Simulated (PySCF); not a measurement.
How PBE and CAM-B3LYP compare on the HOMO–LUMO gap of the Kohn–Sham levels of molecules with a metal or metalloid centre.

Values in eV, from PySCF. Where two bases are given, the first is that of PBE. CAM-B3LYP is a level with its own limits.

```csv
system,basis,PBE,CAM-B3LYP,PBE − CAM-B3LYP
C[SiH2][O][Ge]([CH3])([CH3])[CH3] singlet,def2-SVP,6.55,11.05,-4.50
Si(OMe)2(NH2)2 singlet,def2-SVP,6.01,10.77,-4.76
Ge(NH2)4 singlet,def2-TZVP,5.01,9.52,-4.50
In(F)2(OH)(OH2) singlet,def2-TZVP,4.29,9.44,-5.15
In(H)(Cl)2 singlet,def2-TZVP,4.72,9.08,-4.36
Ge(F)(Me)(Vi)2 singlet,def2-TZVP,5.20,9.82,-4.62
Sn(H)3(I) singlet,def2-TZVP,4.17,8.22,-4.06
B(H)(OEt)(NH2) singlet,def2-TZVP,6.41,10.89,-4.48
Se(H)(SH) singlet,def2-TZVP,3.61,8.10,-4.50
Mo(Bz)(CO)3 singlet,def2-SVP,3.06,6.81,-3.76
[SiH3]O[SiH2][SiH2][SeH] singlet,def2-TZVP,3.83,8.05,-4.22
FCC[Si](Cl)(Cl)Cl singlet,def2-TZVP,6.80,11.79,-4.99
FC(F)(F)[SiH2][SiH2][Si](F)(F)F singlet,def2-TZVP,5.72,10.36,-4.63
F[Si](F)(F)F singlet,def2-TZVP,9.76,15.51,-5.75
CC(C)[SiH2]Cl singlet,def2-TZVP,6.44,10.91,-4.46
CO[SiH2][SiH2]OC singlet,def2-TZVP,5.00,9.82,-4.81
O=Cc1ccc([SiH3])cc1 singlet,def2-SVP,2.92,8.03,-5.10
CC(=O)C[SiH2]C(=O)O singlet,def2-TZVP,3.76,8.97,-5.21
C=CC[SiH2]O[SiH3] singlet,def2-TZVP,5.00,9.36,-4.36
C=C/C=C\[SiH3] singlet,def2-TZVP,3.76,7.94,-4.18
CC(C)C[SeH] singlet,def2-TZVP,4.59,8.91,-4.32
CC(C)(C)CC[SeH] singlet,def2-SVP,4.61,9.13,-4.52
```

The mean difference from CAM-B3LYP is -4.60 eV (median -4.50) and the mean absolute one 4.60 eV (median 4.50); PBE lies above in 0 and below in 22 of 22 cases. It is closest for Mo(Bz)(CO)3 singlet (-3.76), Sn(H)3(I) singlet (-4.06), C=C/C=C\[SiH3] singlet (-4.18) and furthest off for F[Si](F)(F)F singlet (-5.75), CC(=O)C[SiH2]C(=O)O singlet (-5.21), In(F)2(OH)(OH2) singlet (-5.15).
